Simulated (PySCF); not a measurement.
# OsOF5 radical: EPR parameters

What do calculations give for the EPR parameters of OsOF5 radical (`[O]=[Os@OH15]([F])([F])([F])([F])[F]`)?

Programs: PySCF 2.14.0, with routines of our own; each step states its level. All values are computed. Atoms count from 0.

### Step 1. The system as given

7 atoms, charge 0, multiplicity 2; geometry from: GFN2-xTB.

### Step 2. Optimising the geometry at PBE0-D3(BJ)/def2-SVP

Job settings and geometry (Å):

```
{"job": {"xc": "PBE0", "basis": "def2-SVP", "d3": "d3bj", "grid": 1, "maxiter": 30, "shake": 0.01, "kind": "geom"}, "charge": 0, "multiplicity": 2}
O      0.303570    -0.462280    -1.620200
Os     0.012420    -0.031180    -0.107780
F      1.554790     0.935010     0.056590
F     -0.848840     1.524830    -0.524410
F      0.864700    -1.504580     0.588890
F     -0.273610     0.424470     1.544150
F     -1.579090    -0.915360     0.012830
```

On the command line:

```console
> OMP_NUM_THREADS=1 python heavy_run.py task.json out
```

This one command runs all jobs of the session in turn.

The log of the run:

```text
step   0  E = -664.09231711  max force = 0.104386
step   1  E = -664.09709187  max force = 0.058640
step   2  E = -664.10929763  max force = 0.021483
step   3  E = -664.10845838  max force = 0.011821
step   4  E = -664.11031575  max force = 0.007184
step   5  E = -664.11035597  max force = 0.006269
step   6  E = -664.11060532  max force = 0.004115
step   7  E = -664.11059781  max force = 0.004678
step   8  E = -664.11064579  max force = 0.003298
step   9  E = -664.11063403  max force = 0.003393
step  10  E = -664.11067066  max force = 0.001980
step  11  E = -664.11069470  max force = 0.000365
step  12  E = -664.11071229  max force = 0.001085
step  13  E = -664.11072769  max force = 0.001204
step  14  E = -664.11073275  max force = 0.000490
step  15  E = -664.11073378  max force = 0.000356
optimisation converged
```

Wall time 5.8 min (1 thread of Arm Neoverse N1, shared host); peak memory 0.54 GiB.

Along the way: (the energy doesn't fall at every step)

| step | energy from step 0 (eV) | largest force component (eV/Å) |
| --- | --- | --- |
| 0 | 0.0000 | 5.3677 |
| 1 | -0.1299 | 3.0154 |
| 2 | -0.4621 | 1.1047 |
| 3 | -0.4392 | 0.6079 |
| 4 | -0.4898 | 0.3694 |
| 5 | -0.4909 | 0.3224 |
| 6 | -0.4976 | 0.2116 |
| 7 | -0.4974 | 0.2406 |
| 8 | -0.4987 | 0.1696 |
| 9 | -0.4984 | 0.1745 |
| 10 | -0.4994 | 0.1018 |
| 11 | -0.5001 | 0.0188 |
| 12 | -0.5006 | 0.0558 |
| 13 | -0.5010 | 0.0619 |
| 14 | -0.5011 | 0.0252 |
| 15 | -0.5011 | 0.0183 |

Distances of close pairs at the start and the end, largest changes first:

| bond | before (Å) | after (Å) | change (Å) |
| --- | --- | --- | --- |
| Os1–F5 | 1.737 | 1.860 | +0.122 |
| O0–Os1 | 1.599 | 1.660 | +0.061 |
| Os1–F6 | 1.825 | 1.849 | +0.024 |
| Os1–F3 | 1.827 | 1.848 | +0.021 |
| Os1–F2 | 1.827 | 1.848 | +0.020 |
| Os1–F4 | 1.839 | 1.848 | +0.009 |

The end geometry stands in the next job.

| at the end point | value |
| --- | --- |
| point group (found at 0.08 Å tolerance) | C4v |
| rotational constants (GHz, main isotopes) | 2.114, 2.113, 1.960 |
| dipole moment (D) | 1.67 |
| ⟨S²⟩ | 0.764 |

### Step 3. EPR parameters: PBE0/pcH-1 Os:dyall-v2z, spin–orbit

Job settings and geometry (Å):

```
{"job": {"kind": "hepr", "xc": "PBE0", "basis": {"default": "pcH-1", "Os": "dyall-v2z"}, "rel": "so"}, "charge": 0, "multiplicity": 2}
O      0.407146    -0.480518    -1.669447
Os     0.031860    -0.034161    -0.114885
F      1.625520     0.851880     0.184409
F     -0.746570     1.570957    -0.597245
F      0.748654    -1.556285     0.650258
F     -0.397955     0.453409     1.627406
F     -1.634325    -0.834495    -0.130751
```

Method: PBE0/pcH-1 Os:dyall-v2z EPR parameters from three collinear SCF solutions, X2C with spin-orbit coupling, screened-nuclear two-electron part, Gaussian nuclei, gas phase.

The log of the run:

```text
spin-free SCF
start: lowest of 5 solutions in x2c-SVPall, at 0.0000 0.0000 0.0000 0.0000 0.0000 Eh above it
final grid: 85000 points
cycle   1  E = -17829.8532537207  dE = -1.185e+00  |g| = 1.790e+00  |ddm| = 1.197e+00
cycle   2  E = -17829.8201534570  dE =  3.310e-02  |g| = 4.128e-01  |ddm| = 2.085e-01
cycle   3  E = -17829.3946646629  dE =  4.255e-01  |g| = 1.387e+00  |ddm| = 6.730e-01
cycle   4  E = -17829.8350378253  dE = -4.404e-01  |g| = 2.559e-01  |ddm| = 5.573e-01
cycle   5  E = -17829.8584427623  dE = -2.340e-02  |g| = 3.083e-02  |ddm| = 1.334e-01
cycle   6  E = -17829.8586331739  dE = -1.904e-04  |g| = 1.670e-02  |ddm| = 1.504e-02
cycle   7  E = -17829.8587110595  dE = -7.789e-05  |g| = 5.261e-03  |ddm| = 9.429e-03
cycle   8  E = -17829.8587195852  dE = -8.526e-06  |g| = 1.004e-03  |ddm| = 2.698e-03
cycle   9  E = -17829.8587199094  dE = -3.242e-07  |g| = 3.598e-04  |ddm| = 6.447e-04
cycle  10  E = -17829.8587199855  dE = -7.612e-08  |g| = 1.418e-04  |ddm| = 2.937e-04
cycle  11  E = -17829.8587200188  dE = -3.330e-08  |g| = 7.318e-05  |ddm| = 2.535e-04
cycle  12  E = -17829.8587200310  dE = -1.216e-08  |g| = 9.668e-05  |ddm| = 1.735e-04
cycle  13  E = -17829.8587200386  dE = -7.571e-09  |g| = 5.830e-05  |ddm| = 1.016e-04
converged SCF energy = -17829.8587200386
two-component SCF, magnetisation along principal axis 1
cycle   1  E = -17821.2482144198  dE = -1.782e+04  |FDS-SDF| = 4.740e+02
cycle   2  E = -17844.2758249206  dE = -2.303e+01  |FDS-SDF| = 1.520e+00
cycle   3  E = -17844.2807637581  dE = -4.939e-03  |FDS-SDF| = 1.279e-01
cycle   4  E = -17844.2805476967  dE =  2.161e-04  |FDS-SDF| = 1.635e-01
cycle   5  E = -17844.2815367260  dE = -9.890e-04  |FDS-SDF| = 4.336e-02
cycle   6  E = -17844.2818458903  dE = -3.092e-04  |FDS-SDF| = 1.963e-02
cycle   7  E = -17844.2820272561  dE = -1.814e-04  |FDS-SDF| = 9.478e-03
cycle   8  E = -17844.2821555103  dE = -1.283e-04  |FDS-SDF| = 7.614e-03
cycle   9  E = -17844.2822947195  dE = -1.392e-04  |FDS-SDF| = 3.163e-03
cycle  10  E = -17844.2823402482  dE = -4.553e-05  |FDS-SDF| = 1.788e-03
cycle  11  E = -17844.2823500435  dE = -9.795e-06  |FDS-SDF| = 1.269e-03
cycle  12  E = -17844.2823518122  dE = -1.769e-06  |FDS-SDF| = 5.383e-04
cycle  13  E = -17844.2823521646  dE = -3.524e-07  |FDS-SDF| = 2.914e-04
cycle  14  E = -17844.2823523413  dE = -1.767e-07  |FDS-SDF| = 1.890e-04
cycle  15  E = -17844.2823524022  dE = -6.087e-08  |FDS-SDF| = 1.925e-04
cycle  16  E = -17844.2823524241  dE = -2.195e-08  |FDS-SDF| = 1.499e-04
cycle  17  E = -17844.2823524488  dE = -2.464e-08  |FDS-SDF| = 1.024e-04
cycle  18  E = -17844.2823524628  dE = -1.400e-08  |FDS-SDF| = 8.600e-05
converged, E = -17844.2823524628
two-component SCF, magnetisation along principal axis 2
cycle   1  E = -17821.2482144194  dE = -1.782e+04  |FDS-SDF| = 4.740e+02
cycle   2  E = -17844.2758249859  dE = -2.303e+01  |FDS-SDF| = 1.520e+00
cycle   3  E = -17844.2807638617  dE = -4.939e-03  |FDS-SDF| = 1.279e-01
cycle   4  E = -17844.2805478136  dE =  2.160e-04  |FDS-SDF| = 1.635e-01
cycle   5  E = -17844.2815368564  dE = -9.890e-04  |FDS-SDF| = 4.336e-02
cycle   6  E = -17844.2818460265  dE = -3.092e-04  |FDS-SDF| = 1.963e-02
cycle   7  E = -17844.2820273996  dE = -1.814e-04  |FDS-SDF| = 9.478e-03
cycle   8  E = -17844.2821556604  dE = -1.283e-04  |FDS-SDF| = 7.615e-03
cycle   9  E = -17844.2822948691  dE = -1.392e-04  |FDS-SDF| = 3.163e-03
cycle  10  E = -17844.2823403892  dE = -4.552e-05  |FDS-SDF| = 1.788e-03
cycle  11  E = -17844.2823501781  dE = -9.789e-06  |FDS-SDF| = 1.268e-03
cycle  12  E = -17844.2823519442  dE = -1.766e-06  |FDS-SDF| = 5.376e-04
cycle  13  E = -17844.2823522952  dE = -3.510e-07  |FDS-SDF| = 2.904e-04
cycle  14  E = -17844.2823524695  dE = -1.743e-07  |FDS-SDF| = 1.880e-04
cycle  15  E = -17844.2823525290  dE = -5.956e-08  |FDS-SDF| = 1.916e-04
cycle  16  E = -17844.2823525507  dE = -2.167e-08  |FDS-SDF| = 1.489e-04
cycle  17  E = -17844.2823525749  dE = -2.415e-08  |FDS-SDF| = 1.016e-04
cycle  18  E = -17844.2823525884  dE = -1.354e-08  |FDS-SDF| = 8.520e-05
converged, E = -17844.2823525884
two-component SCF, magnetisation along principal axis 3
cycle   1  E = -17821.2482144197  dE = -1.782e+04  |FDS-SDF| = 4.740e+02
cycle   2  E = -17844.2758428375  dE = -2.303e+01  |FDS-SDF| = 1.520e+00
cycle   3  E = -17844.2807980378  dE = -4.955e-03  |FDS-SDF| = 1.280e-01
cycle   4  E = -17844.2805868531  dE =  2.112e-04  |FDS-SDF| = 1.637e-01
cycle   5  E = -17844.2815805770  dE = -9.937e-04  |FDS-SDF| = 4.342e-02
cycle   6  E = -17844.2818913742  dE = -3.108e-04  |FDS-SDF| = 1.974e-02
cycle   7  E = -17844.2820738381  dE = -1.825e-04  |FDS-SDF| = 9.508e-03
cycle   8  E = -17844.2822021178  dE = -1.283e-04  |FDS-SDF| = 7.663e-03
cycle   9  E = -17844.2823369439  dE = -1.348e-04  |FDS-SDF| = 3.071e-03
cycle  10  E = -17844.2823781993  dE = -4.126e-05  |FDS-SDF| = 1.756e-03
cycle  11  E = -17844.2823869983  dE = -8.799e-06  |FDS-SDF| = 1.249e-03
cycle  12  E = -17844.2823887019  dE = -1.704e-06  |FDS-SDF| = 5.220e-04
cycle  13  E = -17844.2823890437  dE = -3.418e-07  |FDS-SDF| = 2.842e-04
cycle  14  E = -17844.2823892052  dE = -1.615e-07  |FDS-SDF| = 1.845e-04
cycle  15  E = -17844.2823892517  dE = -4.649e-08  |FDS-SDF| = 2.027e-04
cycle  16  E = -17844.2823892710  dE = -1.937e-08  |FDS-SDF| = 1.421e-04
cycle  17  E = -17844.2823892921  dE = -2.111e-08  |FDS-SDF| = 1.004e-04
cycle  18  E = -17844.2823893049  dE = -1.275e-08  |FDS-SDF| = 8.256e-05
converged, E = -17844.2823893049

g tensor 1.63467 1.63508 1.85628   isotropic 1.70868

Hyperfine (MHz)
atom isotope      a_iso        A1        A2        A3
  0    17O       10.06     -12.37      21.24      21.30
  1  187Os     -152.27    -237.02    -109.95    -109.83
  2    19F       94.06    -246.70     114.63     414.25
  3    19F       94.58    -246.60     114.86     415.49
  4    19F       96.16    -247.06     115.57     419.97
  5    19F       -1.83      -9.71       2.04       2.17
  6    19F       96.58    -246.51     115.83     420.40

Field gradients (au) and densities at the nuclei (bohr^-3)
atom        Vxx        Vyy        Vzz        centre      nuclear mean
  0 O      0.4536     0.4561    -0.9097        313.278        313.267
  1 Os     0.3349     0.3409    -0.6757    1678606.321    1549364.332
  2 F     -0.7380    -0.8483     1.5863        451.819        451.799
  3 F     -0.7431    -0.8441     1.5872        451.819        451.799
  4 F     -0.7587    -0.8315     1.5903        451.819        451.799
  5 F     -0.3576    -0.3630     0.7206        451.804        451.784
  6 F     -0.7650    -0.8292     1.5942        451.819        451.799
without picture change
  1 Os                          -1.1435                   4328959.405
```

It took 31 min on 1 thread of Arm Neoverse N1, shared host; peak memory 1.7 GiB.

In short:

| quantity | value |
| --- | --- |
| g(iso) | 1.7087 |

Mulliken spin populations:

| atom | value (e) |
| --- | --- |
| O0 | -0.15 |
| Os1 | 0.78 |
| F2 | 0.10 |
| F3 | 0.10 |
| F4 | 0.10 |
| F5 | -0.01 |
| F6 | 0.10 |

### Step 4. EPR parameters: PBE0/pcH-1 Os:dyall-v2z, spin-free

The job, as its differences from that of step 3:

```diff
@@ -1,2 +1,2 @@
-{"job": {"kind": "hepr", "xc": "PBE0", "basis": {"default": "pcH-1", "Os": "dyall-v2z"}, "rel": "so"}, "charge": 0, "multiplicity": 2}
+{"job": {"kind": "hepr", "xc": "PBE0", "basis": {"default": "pcH-1", "Os": "dyall-v2z"}, "rel": "sf"}, "charge": 0, "multiplicity": 2}
 O      0.407146    -0.480518    -1.669447
```

Level: PBE0/pcH-1 Os:dyall-v2z EPR parameters from three collinear SCF solutions, X2C without spin-orbit coupling, Gaussian nuclei, gas phase.

The log of the run:

```text
spin-free SCF
start: lowest of 5 solutions in x2c-SVPall, at 0.0000 0.0000 0.0000 0.0000 0.0000 Eh above it
final grid: 85000 points
cycle   1  E = -17829.8532537207  dE = -1.185e+00  |g| = 1.790e+00  |ddm| = 1.197e+00
cycle   2  E = -17829.8201534570  dE =  3.310e-02  |g| = 4.128e-01  |ddm| = 2.085e-01
cycle   3  E = -17829.3946646629  dE =  4.255e-01  |g| = 1.387e+00  |ddm| = 6.730e-01
cycle   4  E = -17829.8350378253  dE = -4.404e-01  |g| = 2.559e-01  |ddm| = 5.573e-01
cycle   5  E = -17829.8584427623  dE = -2.340e-02  |g| = 3.083e-02  |ddm| = 1.334e-01
cycle   6  E = -17829.8586331739  dE = -1.904e-04  |g| = 1.670e-02  |ddm| = 1.504e-02
cycle   7  E = -17829.8587110595  dE = -7.789e-05  |g| = 5.261e-03  |ddm| = 9.429e-03
cycle   8  E = -17829.8587195852  dE = -8.526e-06  |g| = 1.004e-03  |ddm| = 2.698e-03
cycle   9  E = -17829.8587199094  dE = -3.242e-07  |g| = 3.598e-04  |ddm| = 6.447e-04
cycle  10  E = -17829.8587199855  dE = -7.612e-08  |g| = 1.418e-04  |ddm| = 2.937e-04
cycle  11  E = -17829.8587200188  dE = -3.330e-08  |g| = 7.318e-05  |ddm| = 2.535e-04
cycle  12  E = -17829.8587200310  dE = -1.216e-08  |g| = 9.668e-05  |ddm| = 1.735e-04
cycle  13  E = -17829.8587200386  dE = -7.571e-09  |g| = 5.830e-05  |ddm| = 1.016e-04
converged SCF energy = -17829.8587200386
two-component SCF, magnetisation along principal axis 1
cycle   1  E = -17829.8587200402  dE = -1.783e+04  |FDS-SDF| = 8.245e-05
cycle   2  E = -17829.8587200402  dE =  2.910e-11  |FDS-SDF| = 1.579e-04
cycle   3  E = -17829.8587200449  dE = -4.708e-09  |FDS-SDF| = 4.625e-05
converged, E = -17829.8587200449
two-component SCF, magnetisation along principal axis 2
cycle   1  E = -17829.8587200398  dE = -1.783e+04  |FDS-SDF| = 8.245e-05
cycle   2  E = -17829.8587200398  dE = -2.547e-11  |FDS-SDF| = 1.579e-04
cycle   3  E = -17829.8587200446  dE = -4.831e-09  |FDS-SDF| = 4.625e-05
converged, E = -17829.8587200446
two-component SCF, magnetisation along principal axis 3
cycle   1  E = -17829.8587200401  dE = -1.783e+04  |FDS-SDF| = 8.245e-05
cycle   2  E = -17829.8587200404  dE = -3.238e-10  |FDS-SDF| = 1.579e-04
cycle   3  E = -17829.8587200446  dE = -4.231e-09  |FDS-SDF| = 4.625e-05
converged, E = -17829.8587200446

g tensor 2.00241 2.00241 2.00297   isotropic 2.00260

Hyperfine (MHz)
atom isotope      a_iso        A1        A2        A3
  0    17O        6.94     -14.95      17.87      17.91
  1  187Os     -108.15    -157.72     -83.37     -83.35
  2    19F       79.41    -143.74     -74.56     456.54
  3    19F       79.63    -144.09     -74.92     457.90
  4    19F       80.59    -145.39     -76.13     463.28
  5    19F        5.85      -1.38      -1.34      20.27
  6    19F       80.72    -145.51     -76.37     464.03

Field gradients (au) and densities at the nuclei (bohr^-3)
atom        Vxx        Vyy        Vzz        centre      nuclear mean
  0 O      0.4670     0.4695    -0.9366        313.281        313.271
  1 Os     0.2007     0.2070    -0.4077    1669519.243    1540478.133
  2 F     -0.7136    -0.8815     1.5952        451.817        451.797
  3 F     -0.7187    -0.8774     1.5961        451.816        451.796
  4 F     -0.7345    -0.8651     1.5995        451.816        451.796
  5 F     -0.3526    -0.3580     0.7107        451.805        451.785
  6 F     -0.7408    -0.8628     1.6035        451.816        451.796
without picture change
  1 Os                          -0.9010                   4329598.103
```

Wall time 10 min (1 thread of Arm Neoverse N1, shared host); peak memory 1.6 GiB.

In short:

| quantity | value |
| --- | --- |
| g(iso) | 2.0026 |

### Step 5. EPR parameters: PBE0/pcH-1 Os:dyall-v2z, non-relativistic

The job, as its differences from that of step 4:

```diff
@@ -1,2 +1,2 @@
-{"job": {"kind": "hepr", "xc": "PBE0", "basis": {"default": "pcH-1", "Os": "dyall-v2z"}, "rel": "sf"}, "charge": 0, "multiplicity": 2}
+{"job": {"kind": "hepr", "xc": "PBE0", "basis": {"default": "pcH-1", "Os": "dyall-v2z"}, "rel": "nr"}, "charge": 0, "multiplicity": 2}
 O      0.407146    -0.480518    -1.669447
```

With the program's defaults for keys left out, this is: PBE0/pcH-1 Os:dyall-v2z EPR parameters from three collinear SCF solutions, non-relativistic, Gaussian nuclei, gas phase.

The log of the run:

```text
non-relativistic SCF
start: lowest of 5 solutions in x2c-SVPall, at 0.0000 0.0000 0.0000 0.0000 0.0000 Eh above it
final grid: 85000 points
cycle   1  E = -16866.0244369535  dE = -2.285e+03  |g| = 2.069e+01  |ddm| = 4.897e+00
cycle   2  E = -16862.4988000783  dE =  3.526e+00  |g| = 9.168e+00  |ddm| = 2.230e+00
cycle   3  E = -16858.8573522360  dE =  3.641e+00  |g| = 8.339e+00  |ddm| = 4.834e+00
cycle   4  E = -16866.0830081875  dE = -7.226e+00  |g| = 2.465e+00  |ddm| = 4.328e+00
cycle   5  E = -16866.6278439621  dE = -5.448e-01  |g| = 1.801e+00  |ddm| = 1.721e+00
cycle   6  E = -16867.6771550316  dE = -1.049e+00  |g| = 7.629e-01  |ddm| = 1.088e+00
cycle   7  E = -16867.7495408823  dE = -7.239e-02  |g| = 6.101e-01  |ddm| = 6.316e-01
cycle   8  E = -16867.8793128521  dE = -1.298e-01  |g| = 8.259e-02  |ddm| = 3.294e-01
cycle   9  E = -16867.8796139283  dE = -3.011e-04  |g| = 8.324e-02  |ddm| = 7.860e-02
cycle  10  E = -16867.8819181050  dE = -2.304e-03  |g| = 7.386e-03  |ddm| = 4.276e-02
cycle  11  E = -16867.8819434679  dE = -2.536e-05  |g| = 3.005e-03  |ddm| = 5.118e-03
cycle  12  E = -16867.8819578887  dE = -1.442e-05  |g| = 1.599e-03  |ddm| = 4.546e-03
cycle  13  E = -16867.8819737109  dE = -1.582e-05  |g| = 1.939e-03  |ddm| = 7.382e-03
cycle  14  E = -16867.8819849366  dE = -1.123e-05  |g| = 8.857e-04  |ddm| = 6.892e-03
cycle  15  E = -16867.8819913025  dE = -6.366e-06  |g| = 3.635e-04  |ddm| = 8.093e-03
cycle  16  E = -16867.8819919831  dE = -6.806e-07  |g| = 2.011e-04  |ddm| = 2.973e-03
cycle  17  E = -16867.8819920011  dE = -1.803e-08  |g| = 2.172e-04  |ddm| = 3.576e-04
cycle  18  E = -16867.8819920232  dE = -2.209e-08  |g| = 1.040e-04  |ddm| = 2.846e-04
cycle  19  E = -16867.8819920280  dE = -4.842e-09  |g| = 4.553e-05  |ddm| = 1.744e-04
converged SCF energy = -16867.8819920280
two-component SCF, magnetisation along principal axis 1
cycle   1  E = -16867.8819920279  dE = -1.687e+04  |FDS-SDF| = 6.439e-05
cycle   2  E = -16867.8819920249  dE =  2.987e-09  |FDS-SDF| = 1.543e-04
cycle   3  E = -16867.8819920287  dE = -3.867e-09  |FDS-SDF| = 2.411e-05
converged, E = -16867.8819920287
two-component SCF, magnetisation along principal axis 2
cycle   1  E = -16867.8819920281  dE = -1.687e+04  |FDS-SDF| = 6.439e-05
cycle   2  E = -16867.8819920251  dE =  2.983e-09  |FDS-SDF| = 1.543e-04
cycle   3  E = -16867.8819920287  dE = -3.616e-09  |FDS-SDF| = 2.411e-05
converged, E = -16867.8819920287
two-component SCF, magnetisation along principal axis 3
cycle   1  E = -16867.8819920278  dE = -1.687e+04  |FDS-SDF| = 6.439e-05
cycle   2  E = -16867.8819920247  dE =  3.136e-09  |FDS-SDF| = 1.543e-04
cycle   3  E = -16867.8819920286  dE = -3.856e-09  |FDS-SDF| = 2.411e-05
converged, E = -16867.8819920286

Hyperfine (MHz)
atom isotope      a_iso        A1        A2        A3
  0    17O        7.68     -17.34      20.16      20.22
  1  187Os      -60.44    -108.73     -36.31     -36.29
  2    19F       77.27    -162.70     -78.47     472.97
  3    19F       77.50    -163.15     -78.98     474.63
  4    19F       78.49    -164.69     -80.68     480.82
  5    19F        6.59      -0.27      -0.24      20.29
  6    19F       78.61    -164.83     -81.08     481.74

Field gradients (au) and densities at the nuclei (bohr^-3)
atom        Vxx        Vyy        Vzz        centre      nuclear mean
  0 O      0.5012     0.5034    -1.0046        309.817        309.804
  1 Os    -0.3460    -0.3509     0.6969     310011.601     308165.248
  2 F     -0.6010    -0.7540     1.3550        445.305        445.279
  3 F     -0.6062    -0.7492     1.3554        445.305        445.278
  4 F     -0.6227    -0.7347     1.3574        445.304        445.278
  5 F     -0.2155    -0.2217     0.4373        445.302        445.275
  6 F     -0.6295    -0.7322     1.3617        445.304        445.278
```

Run time: 6.7 min. Hardware: 1 thread of Arm Neoverse N1, shared host; peak memory 1.5 GiB.

### Step 6. Results

| quantity | value |
| --- | --- |
| point group | C4v |
| rotational constants (main isotopes) | 2.11, 2.11, 1.96 GHz |
| g(iso) (step 3, PBE0/pcH-1 Os:dyall-v2z, spin–orbit) | 1.7087 |
| a(iso) (step 3, PBE0/pcH-1 Os:dyall-v2z, spin–orbit) | 187Os Os1 -152.3, 19F F6 96.6, 19F F4 96.2 MHz |
| g(iso) (step 4, PBE0/pcH-1 Os:dyall-v2z, spin-free) | 2.0026 |
| a(iso) (step 4, PBE0/pcH-1 Os:dyall-v2z, spin-free) | 187Os Os1 -108.2, 19F F6 80.7, 19F F4 80.6 MHz |
| a(iso) (step 5, PBE0/pcH-1 Os:dyall-v2z, non-relativistic) | 187Os Os1 -60.4, 19F F6 78.6, 19F F4 78.5 MHz |

Over 15 steps the energy fell by 0.501 eV; of the close pairs, Os1–F5 changed most, 1.737 to 1.860 Å. No frequency check was run at this level, so the end point may be a saddle. Without spin-orbit coupling g stays near the free electron's, so those rows hold no g shift.
